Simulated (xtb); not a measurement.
xtb input (GFN2-xTB):

```bash
xtb mol.xyz --gfn 2 --ohess tight --chrg 1 --uhf 1
```
mol.xyz:
```
5

F     -0.06879569    -1.02689269    -0.77471488
C     -0.02022576    -0.02741438    -0.01022694
F     -0.16208139     1.08801024    -0.66446048
F     -0.97659840    -0.06306607     0.83516018
F      1.14656728    -0.01420517     0.62789313
```

End of the output:

```
optimized geometry written to: xtbopt.xyz

           -------------------------------------------------
          | TOTAL ENERGY              -20.335734762664 Eh   |
          | TOTAL ENTHALPY            -20.318065827277 Eh   |
          | TOTAL FREE ENERGY         -20.350126373878 Eh   |
          | GRADIENT NORM               0.000505791809 Eh/α |
          | HOMO-LUMO GAP              17.062555370743 eV   |
           -------------------------------------------------

------------------------------------------------------------------------
------------------------------------------------------------------------
 total:
 SCF:
 ANC optimizer:
 analytical hessian:
```
